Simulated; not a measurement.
# Antiferromagnetic (type II) rock-salt NiO: smallest direct gap on the k points sampled by level of theory

No measured value is used here.

```
level (code)                              value (eV)
----------------------------------------  ----------
LDA                                    0.62
BLYP                                   1.22
PBE                                    1.14
PBEsol                                 0.90
RPBE                                   1.23
r²SCAN                                 2.59
B3LYP (VWN-RPA form)                   4.87
dielectric-dependent PBE hybrid        2.23
HSE06                                  5.04
PBE0                                   5.81
r²SCAN0                                6.53
Hartree–Fock                          14.93
```

At every level the smallest gap is indirect and lower (for BLYP, between band edges at 14.32 and 15.30 eV): LDA 0.42, PBE 0.94, PBEsol 0.72, RPBE 1.03, r²SCAN 2.37, B3LYP (VWN-RPA form) 4.41, dielectric-dependent PBE hybrid 1.98, HSE06 4.54, PBE0 5.26, r²SCAN0 5.83, Hartree–Fock 14.27 eV. Computed values are for a static lattice. Spin-polarised runs: LDA (opposed moments), BLYP (opposed moments), PBE (opposed moments), PBEsol (opposed moments), RPBE (opposed moments), r²SCAN (opposed moments), B3LYP (VWN-RPA form) (opposed moments), dielectric-dependent PBE hybrid (opposed moments), HSE06 (opposed moments), PBE0 (opposed moments), r²SCAN0 (opposed moments), Hartree–Fock (opposed moments). The dielectric-dependent PBE hybrid took an exact-exchange fraction of 0.058 (1/ε∞ as computed; the measured ε∞ of NiO is much smaller, and would give a larger fraction and a wider gap). Values are at the measured cell. Cutoffs and k meshes differ between the levels. The program's density-functional and Hartree–Fock values are scalar-relativistic unless marked +SOC, with PAW data made under PBE.

The program is a quantum-chemistry and plane-wave code.
